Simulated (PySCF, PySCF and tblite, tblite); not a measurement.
# C4H8O: a path driven as rotation about a bond, and NMR exchange, part 3 of 3

PySCF and tblite. Atoms count from 0.

### 14 Shieldings, start: PBE0/def2-SVP

The job: settings as JSON, then the geometry in Å.

```
{"job": {"kind": "nmr", "xc": "PBE0", "basis": "def2-SVP", "pop": false}, "charge": 0, "multiplicity": 1}
O      1.105783    -1.763741    -0.283743
C      0.429314    -0.747415     0.393585
C      0.828168     0.714600     0.100862
C     -0.661021     1.075799    -0.014016
C     -1.015812    -0.419273    -0.038334
H      1.067536    -1.582222    -1.230331
H      0.507296    -1.004867     1.451236
H      1.395117     1.223444     0.876237
H      1.361975     0.807659    -0.844231
H     -0.945951     1.647204    -0.894839
H     -1.038517     1.582079     0.871241
H     -1.233434    -0.787843    -1.040190
H     -1.804843    -0.744939     0.634794
```

Output:

```text
coarse grid: 10392 points
cycle   1  E = -231.8725139844  dE =  5.857e-01  |g| = 6.113e-01  |ddm| = 3.685e+00
cycle   2  E = -231.8323697040  dE =  4.014e-02  |g| = 7.817e-01  |ddm| = 1.470e+00
cycle   3  E = -231.9483414078  dE = -1.160e-01  |g| = 6.652e-02  |ddm| = 8.705e-01
cycle   4  E = -231.9491098236  dE = -7.684e-04  |g| = 3.042e-02  |ddm| = 8.910e-02
cycle   5  E = -231.9493315708  dE = -2.217e-04  |g| = 4.353e-03  |ddm| = 3.367e-02
cycle   6  E = -231.9493356784  dE = -4.108e-06  |g| = 7.054e-04  |ddm| = 7.314e-03
final grid: 99016 points
cycle   7  E = -231.9902701210  dE = -2.583e-05  |g| = 9.531e-03  |ddm| = 3.587e-02
cycle   8  E = -231.9902515280  dE =  1.859e-05  |g| = 1.342e-02  |ddm| = 2.050e-02
cycle   9  E = -231.9902910409  dE = -3.951e-05  |g| = 7.933e-04  |ddm| = 1.191e-02
cycle  10  E = -231.9902911687  dE = -1.279e-07  |g| = 1.808e-04  |ddm| = 1.021e-03
cycle  11  E = -231.9902911753  dE = -6.522e-09  |g| = 2.220e-05  |ddm| = 2.130e-04
cycle  12  E = -231.9902911754  dE = -1.121e-10  |g| = 5.374e-06  |ddm| = 4.235e-05
converged SCF energy = -231.9902911754

GIAO shielding tensors (ppm)
atom      isotropic    diamagn.    paramagn.     s11        s22        s33       span
  0 O      259.369     382.633    -123.263    238.663    264.740    274.704     36.041
  1 C      131.240     246.929    -115.689    101.349    127.580    164.791     63.442
  2 C      163.212     251.568     -88.356    143.359    156.383    189.893     46.535
  3 C      186.434     249.729     -63.296    174.186    188.497    196.618     22.432
  4 C      163.213     251.569     -88.357    143.368    156.366    189.906     46.538
  5 H       31.924      32.898      -0.973     24.379     30.960     40.434     16.055
  6 H       27.782      30.719      -2.937     24.172     28.222     30.954      6.782
  7 H       29.476      30.498      -1.022     26.441     26.970     35.017      8.576
  8 H       30.365      32.058      -1.692     27.895     28.842     34.359      6.464
  9 H       30.382      30.229       0.153     26.618     27.520     37.008     10.390
 10 H       30.523      30.818      -0.295     27.567     27.616     36.386      8.819
 11 H       30.361      32.050      -1.689     27.892     28.835     34.357      6.465
 12 H       29.476      30.494      -1.018     26.444     26.966     35.017      8.573
```

Run time: 8.4 s. Hardware: 1 thread of Intel Xeon Platinum 8375C at 2.90GHz, shared host; peak memory 0.52 GiB.

Key values: HOMO -7.33 eV, LUMO 1.71 eV; dipole 1.53 D.

### 15 Single-point energy, saddle of leg 1: PBE0/def2-SVP

The job: settings as JSON, then the geometry in Å.

```
{"job": {"kind": "sp", "xc": "PBE0", "basis": "def2-SVP", "pop": false}, "charge": 0, "multiplicity": 1}
O      0.910072    -1.809298    -0.452959
C      0.362887    -0.775669     0.325714
C      0.795722     0.668840     0.022880
C     -0.681796     1.090928     0.014251
C     -1.090882    -0.389225    -0.014133
H      1.717130    -1.497183    -0.873051
H      0.485170    -1.032591     1.386016
H      1.436127     1.145684     0.762334
H      1.258067     0.755966    -0.960267
H     -0.999770     1.691247    -0.835047
H     -0.979426     1.591302     0.932991
H     -1.364137    -0.737928    -1.007041
H     -1.849165    -0.702074     0.698314
```

Output:

```text
coarse grid: 10392 points
cycle   1  E = -231.8680476483  dE =  5.858e-01  |g| = 6.197e-01  |ddm| = 3.681e+00
cycle   2  E = -231.8223771713  dE =  4.567e-02  |g| = 8.042e-01  |ddm| = 1.533e+00
cycle   3  E = -231.9458658798  dE = -1.235e-01  |g| = 6.018e-02  |ddm| = 9.206e-01
cycle   4  E = -231.9464526789  dE = -5.868e-04  |g| = 3.047e-02  |ddm| = 8.387e-02
cycle   5  E = -231.9466755059  dE = -2.228e-04  |g| = 4.217e-03  |ddm| = 3.382e-02
cycle   6  E = -231.9466794020  dE = -3.896e-06  |g| = 6.387e-04  |ddm| = 6.829e-03
final grid: 99016 points
cycle   7  E = -231.9876818255  dE = -2.479e-05  |g| = 9.444e-03  |ddm| = 3.727e-02
cycle   8  E = -231.9876646997  dE =  1.713e-05  |g| = 1.307e-02  |ddm| = 2.130e-02
cycle   9  E = -231.9877024909  dE = -3.779e-05  |g| = 7.371e-04  |ddm| = 1.223e-02
cycle  10  E = -231.9877026009  dE = -1.101e-07  |g| = 1.857e-04  |ddm| = 9.822e-04
cycle  11  E = -231.9877026078  dE = -6.830e-09  |g| = 2.235e-05  |ddm| = 2.068e-04
cycle  12  E = -231.9877026079  dE = -1.173e-10  |g| = 4.686e-06  |ddm| = 4.297e-05
converged SCF energy = -231.9877026079
```

It took 4.5 s on 1 thread of Intel Xeon Platinum 8375C at 2.90GHz, shared host; peak memory 0.52 GiB.

This run: HOMO -7.24 eV, LUMO 1.86 eV; dipole 1.65 D.

### 16 Shieldings, end: PBE0/def2-SVP

The job: settings as JSON, then the geometry in Å.

```
{"job": {"kind": "nmr", "xc": "PBE0", "basis": "def2-SVP", "pop": false}, "charge": 0, "multiplicity": 1}
O      0.871104    -1.729518    -0.630496
C      0.373977    -0.753410     0.245164
C      0.779469     0.711765    -0.023513
C     -0.703713     1.108168     0.036467
C     -1.090115    -0.377336    -0.026182
H      1.824065    -1.802937    -0.513361
H      0.548464    -1.048100     1.289336
H      1.438534     1.174145     0.708579
H      1.203121     0.828368    -1.019064
H     -1.063860     1.729391    -0.779876
H     -0.974879     1.572440     0.982204
H     -1.386085    -0.698950    -1.021237
H     -1.818829    -0.727866     0.699870
```

Output:

```text
coarse grid: 10392 points
cycle   1  E = -231.8704311901  dE =  5.860e-01  |g| = 6.191e-01  |ddm| = 3.669e+00
cycle   2  E = -231.8214123235  dE =  4.902e-02  |g| = 8.126e-01  |ddm| = 1.723e+00
cycle   3  E = -231.9484000737  dE = -1.270e-01  |g| = 5.861e-02  |ddm| = 1.066e+00
cycle   4  E = -231.9489387159  dE = -5.386e-04  |g| = 3.092e-02  |ddm| = 8.330e-02
cycle   5  E = -231.9491675094  dE = -2.288e-04  |g| = 3.942e-03  |ddm| = 3.437e-02
cycle   6  E = -231.9491709333  dE = -3.424e-06  |g| = 6.140e-04  |ddm| = 6.625e-03
final grid: 99016 points
cycle   7  E = -231.9901934398  dE = -2.522e-05  |g| = 9.289e-03  |ddm| = 3.428e-02
cycle   8  E = -231.9901773710  dE =  1.607e-05  |g| = 1.275e-02  |ddm| = 2.145e-02
cycle   9  E = -231.9902136170  dE = -3.625e-05  |g| = 7.414e-04  |ddm| = 1.232e-02
cycle  10  E = -231.9902137281  dE = -1.111e-07  |g| = 1.898e-04  |ddm| = 1.062e-03
cycle  11  E = -231.9902137351  dE = -7.027e-09  |g| = 2.114e-05  |ddm| = 2.153e-04
cycle  12  E = -231.9902137352  dE = -1.036e-10  |g| = 4.527e-06  |ddm| = 4.285e-05
converged SCF energy = -231.9902137352

GIAO shielding tensors (ppm)
atom      isotropic    diamagn.    paramagn.     s11        s22        s33       span
  0 O      279.662     381.395    -101.733    238.451    273.730    326.806     88.355
  1 C      131.264     247.040    -115.777    106.450    121.768    165.574     59.124
  2 C      166.023     251.479     -85.456    148.336    158.501    191.232     42.896
  3 C      186.022     249.622     -63.601    173.096    187.940    197.028     23.932
  4 C      168.440     250.708     -82.268    153.448    160.443    191.430     37.982
  5 H       31.658      30.553       1.105     23.113     28.078     43.782     20.668
  6 H       27.558      31.400      -3.843     23.441     28.328     30.904      7.464
  7 H       29.825      30.993      -1.168     26.672     27.494     35.307      8.635
  8 H       30.134      31.443      -1.309     27.646     28.572     34.185      6.539
  9 H       30.230      29.830       0.400     26.525     27.280     36.884     10.359
 10 H       30.428      30.843      -0.415     27.504     27.608     36.170      8.666
 11 H       29.814      30.929      -1.116     27.330     28.183     33.928      6.598
 12 H       29.690      30.204      -0.514     26.480     26.995     35.595      9.115
```

Run time: 8.6 s. Hardware: 1 thread of Intel Xeon Platinum 8375C at 2.90GHz, shared host; peak memory 0.52 GiB.

Key values: HOMO -7.29 eV, LUMO 1.75 eV; dipole 1.47 D.

### 17 Second level: PBE0/def2-SVP + D3(BJ)

The job: settings as JSON, then the geometry in Å.

```
{"job": {"smiles": "OC1CCC1", "charge": 0, "mult": 1, "motion": "rotation", "what": "single bond", "atoms": [1, 0], "drives": [{"terms": [["t", [2, 1, 0, 5], 0.3333333333333333], ["t", [4, 1, 0, 5], 0.3333333333333333], ["t", [6, 1, 0, 5], 0.3333333333333333]], "by": 120, "n": 8}], "study": "path", "level": {"kind": "nmr", "xc": "PBE0", "basis": "def2-SVP", "wide": true}, "fields": [400, 700, 800], "first": 1, "seed": 129, "kind": "pathvar"}, "charge": 0, "multiplicity": 1}
O      1.105783    -1.763741    -0.283743
C      0.429314    -0.747415     0.393585
C      0.828168     0.714600     0.100862
C     -0.661021     1.075799    -0.014016
C     -1.015812    -0.419273    -0.038334
H      1.067536    -1.582222    -1.230331
H      0.507296    -1.004867     1.451236
H      1.395117     1.223444     0.876237
H      1.361975     0.807659    -0.844231
H     -0.945951     1.647204    -0.894839
H     -1.038517     1.582079     0.871241
H     -1.233434    -0.787843    -1.040190
H     -1.804843    -0.744939     0.634794
```

Output:

```text
stationary points (kcal/mol above the start)
  n  kind          group   xTB      DFT    lowest mode
  0  minimum      Cs       0.00     0.00     102.1
  1  saddle       C1       2.36     1.65    -303.7
  2  minimum      C1       1.68     0.10     107.9

GFN2-xTB energies: T/K, barrier G, reaction G (kcal/mol), k forward, k back (1/s)
 150.00     1.84     1.50   1.29e+10   9.71e+11
 200.00     1.87     1.48   7.62e+10   1.58e+12
 250.00     1.90     1.46   2.26e+11   2.13e+12
 298.15     1.95     1.44   4.62e+11   2.61e+12
 350.00     2.01     1.41   8.05e+11   3.06e+12
 400.00     2.09     1.38    1.2e+12   3.43e+12
 500.00     2.27     1.33   2.12e+12   4.04e+12

PBE0/pcSseg-1 + D3(BJ) energies: T/K, barrier G, reaction G (kcal/mol), k forward, k back (1/s)
 150.00     1.23     0.06   9.95e+10   6.09e+10
 200.00     1.26     0.04   3.53e+11   1.97e+11
 250.00     1.29     0.02   7.72e+11   4.05e+11
 298.15     1.34     0.00   1.29e+12   6.48e+11
 350.00     1.41    -0.03   1.93e+12   9.33e+11
 400.00     1.48    -0.05   2.59e+12   1.21e+12
 500.00     1.66    -0.11   3.92e+12   1.76e+12

PBE0/def2-SVP + D3(BJ) energies: T/K, barrier G, reaction G (kcal/mol), k forward, k back (1/s)
 150.00     1.13    -0.08    1.4e+11   5.33e+10
 200.00     1.15    -0.10   4.57e+11   1.79e+11
 250.00     1.19    -0.12   9.49e+11   3.74e+11
 298.15     1.24    -0.14   1.54e+12   6.06e+11
 350.00     1.30    -0.17   2.24e+12   8.81e+11
 400.00     1.38    -0.19   2.95e+12   1.15e+12
 500.00     1.56    -0.25   4.35e+12   1.69e+12
```

It took 1.9 min on 1 thread of Intel Xeon Platinum 8375C at 2.90GHz, shared host; peak memory 0.75 GiB. This counts the runs that the step sums up.

Barriers by level (kcal/mol; entropies in cal/(mol K)). Zero-point and thermal terms come from xTB in every row. ΔG‡ leaves symmetry out; the rate counts equivalent paths (a factor of 2); effective ΔG‡, where given, is the barrier that would give that rate by Eyring's equation alone:

```tsv
level	ΔE‡	with zero-point	ΔH‡	ΔS‡	ΔG‡ (298 K)	ΔE of reaction	k at 298 K (1/s)	effective ΔG‡
GFN2-xTB	2.36	1.83	1.60	-1.2	1.95	1.68	4.6e+11	1.54
PBE0/pcSseg-1 + D3(BJ)	1.75	1.22	0.99	-1.2	1.34	0.25	1.3e+12	0.93
PBE0/def2-SVP + D3(BJ)	1.65	1.12	0.89	-1.2	1.24	0.10	1.5e+12	0.83
```

### 18 Summary of results

This closing draws on all 3 parts.

| quantity | value |
| --- | --- |
| barrier (PBE0/pcSseg-1 + D3(BJ)) | ΔE‡ 1.8, ΔG‡(298 K) 1.3 kcal/mol |
| barrier (GFN2-xTB) | ΔE‡ 2.4 kcal/mol |
| rate at 298 K | 1.3e+12 s⁻¹ |
| end of the path | 0.2 kcal/mol from the start |

**Reading.** The barrier is 1.8 kcal/mol at the DFT level (xTB: 2.4); with thermal terms and the count of paths the DFT value gives a rate of 1.3e+12 s⁻¹ at 298 K. An error of 1.4 kcal/mol changes that rate tenfold. PBE0/aug-cc-pVDZ + D3(BJ) moves the barrier from 1.8 to 1.4 kcal/mol. PBE0/def2-SVP + D3(BJ) moves the barrier from 1.8 to 1.6 kcal/mol.
